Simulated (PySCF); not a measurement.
## How the method moves the bond dissociation enthalpies of thioacetamide

Structure: `CC(N)=S` (C2H5NS). Non-hydrogen atoms are numbered in `[CH3:1][C:2]([NH2:3])=[S:4]`.

All levels share the PBE0-D3(BJ)/def2-SVP structures and the GFN2-xTB thermal terms; only the single-point energies (PySCF) change. Values are bond dissociation enthalpies (298 K, kJ/mol).

```tsv
level	C1–C2	C1–H	C2–N3	time
OPBE/def2-TZVP	329	372	403	45 s
B3LYP-D3(BJ)/def2-TZVP	336	374	402	29 s
CAM-B3LYP-D3(BJ)/def2-TZVP	343	379	411	40 s
BP86-D3(BJ)/def2-TZVP	343	378	415	46 s
B97-2/def2-TZVP	343	371	409	31 s
LC-ωPBE/def2-TZVP	345	375	417	66 s
PBE0-D3(BJ)/def2-TZVP	350	372	419	–
PBE0-D3(BJ)/ma-def2-TZVP	351	372	419	37 s
PBE0-D3(BJ)/def2-TZVPP	351	372	418	45 s
PBE0-D3(BJ)/pcseg-2	351	372	420	42 s
ωB97M-D3(BJ)/def2-TZVP (grid 3)	358	387	420	93 s
M06-2X/def2-TZVP (grid 3)	359	384	428	91 s
PBE0-D3(BJ)/6-31+G*	360	375	428	13 s
PBE0-D3(BJ)/cc-pVDZ	360	370	429	13 s
PBE0-D3(BJ)/aug-pcseg-1	360	373	421	24 s
PBE0-D3(BJ)/def2-SVP	361	372	441	12 s
PBE0-D3(BJ)/def2-SV(P)	362	365	443	10 s
PBE0-D3(BJ)/ma-def2-SVP	362	371	437	15 s
PBE0-D3(BJ)/6-31G*	368	378	435	11 s
```

Times are wall times for all single points of a level on 1 thread of Arm Neoverse V1, a shared host; the dash marks the run that also made the structures. BP86, LC-ωPBE, OPBE ran on a slower path of this set-up, which computes the density-fitting integrals anew in every SCF cycle while the other levels store them. So the times needn't show the usual order of cost, and those levels read slower than they are.

The widest spread is that of C2–N3: 42 kJ/mol, from 402 to 443.

Note: radicals beside a multiple bond are drawn in one resonance form, and their spin spreads.

Differences come from unrounded values, so a last digit can differ from that of the printed terms.
